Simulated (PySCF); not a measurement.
C6H8.
Geometry (GFN2-xTB, Å), atoms numbered from 1 in this order:
```xyz
14
C6H8 angstrom
C      2.9237   -0.7621   -0.2147
C      2.1100    0.1043   -0.0400
C      1.1853    1.1470    0.1787
C     -0.1239    1.0473   -0.0444
C     -0.8169   -0.1788   -0.5404
C     -1.8963   -0.6329    0.4425
H      3.6290   -1.5230   -0.3694
H      1.6170    2.0698    0.5467
H     -0.7615    1.8995    0.1519
H     -1.2862    0.0432   -1.5042
H     -0.0888   -0.9776   -0.6913
H     -1.4524   -0.8703    1.4068
H     -2.4036   -1.5186    0.0680
H     -2.6359    0.1517    0.5879
```

Vertical excitations from PySCF (density fitting, frozen core in the response, grid level 2 and gas phase unless stated; continuum runs use non-equilibrium linear response for the excitations) on a GFN2-xTB geometry. Reference run:

```
                              settings    S1, eV (f)    S2, eV (f)    S3, eV (f)    S4, eV (f)    S5, eV (f)    S6, eV (f)  T1, eV (Tamm–Dancoff)  mean α (au)
PBE0/def2-SVPD, full TDDFT, 6 singlets  5.49 (0.006)  5.63 (0.325)  6.11 (0.001)  6.79 (0.003)  7.27 (0.043)  7.41 (0.161)                   3.44         73.8
```

**Question.** What do these settings give: BLYP/def2-SVPD, grid level 3, TDA, 6 singlets?

**Answer.** 
| settings | S1, eV (f) | S2, eV (f) | S3, eV (f) | S4, eV (f) | S5, eV (f) | S6, eV (f) | T1, eV (Tamm–Dancoff) | mean α (au) |
| --- | --- | --- | --- | --- | --- | --- | --- | --- |
| BLYP/def2-SVPD, grid level 3, TDA, 6 singlets | 5.07 (0.001) | 5.55 (0.316) | 5.71 (0.017) | 6.09 (0.014) | 6.47 (0.017) | 6.75 (0.022) | – | 76.8 |

S1 moves by -0.42 eV; functional and response scheme change together, so the shift can't be laid on one. States are counted by energy in each run and needn't keep their character from row to row.

**Question.** Give the leading configurations of S1 (H = HOMO, L = LUMO) and the HOMO–LUMO gap of each run.

**Answer.** 
```
                                     settings  S1 configurations (weight)  S1 (eV)  orbital gap (eV)  S1 − gap (eV)
       PBE0/def2-SVPD, full TDDFT, 6 singlets                  H−1→L 0.95     5.49              6.15          -0.66
BLYP/def2-SVPD, grid level 3, TDA, 6 singlets                  H−1→L 0.99     5.07              4.17          +0.90
```

One conformer stands for the species.

Timing: of two timed runs behind this (inputs of 14 atoms), the shorter took 25 s of wall time and the longer 40 s, on one thread of Intel Xeon at 2.6 GHz. For example: TDDFT PBE0/def2-SVPD, 25 s. The hosts were shared, so the times are rough.
